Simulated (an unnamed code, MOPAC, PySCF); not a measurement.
Dimer: HCl (SMILES Cl) (first 2 atoms) with H2S (SMILES S); geometry from B3LYP-D3(BJ)/def2-TZVP, rigid monomers moved along the line of their centres of mass till H2···S3 is 2.15 Å.
(charge 0, multiplicity 1):
```xyz
5

Cl    -0.235     0.316    -0.702
H     -0.512     0.486     0.557
S     -0.863     0.598     2.674
H      0.431     0.364     2.948
H     -1.177    -0.706     2.737
```

Interaction energies are E(AB) − E(A) − E(B) at the monomers' geometry in the complex; basis-set methods are counterpoise corrected. Rows marked so take none.

Cores are frozen in the correlated methods. CBS(a, b) extrapolates the correlation energy as X⁻³ and adds the Hartree–Fock energy of set b. Rows in 6-31G* carry no dispersion term and start afresh at each structure (6-31G* with six Cartesian d functions). The state that PM6 reach isn't checked.

Programs: unnamed code (Gaussian orbitals); MOPAC for PM6 (differences of heats of formation); PySCF for 6-31G* rows, the dispersion terms.

| level | interaction energy (kcal/mol) |
|---|---|
| PM6 | 0.53 |
| PBE-D3(BJ)/def2-TZVPPD | -4.73 |
| BP86/6-31G* (no counterpoise) | -3.46 |
| B3LYP/6-31G* (no counterpoise) | -2.56 |
| M06-2X/6-31G* (no counterpoise) | -2.97 |
| MP2/aug-cc-pV(D+d)Z | -1.91 |
| SCS-MP2/aug-cc-pV(D+d)Z | -0.75 |
| CCSD(T)/aug-cc-pV(D+d)Z | -0.91 |
| MP2/CBS(aug-cc-pV(T+d)Z, aug-cc-pV(Q+d)Z) + ΔCCSD(T)/aug-cc-pV(T+d)Z | (withheld) |

Task: Some entries are withheld; supply them.

Result: 
- MP2/CBS(aug-cc-pV(T+d)Z, aug-cc-pV(Q+d)Z) + ΔCCSD(T)/aug-cc-pV(T+d)Z, interaction energy (kcal/mol): -2.44

The unnamed code is an electronic-structure program.
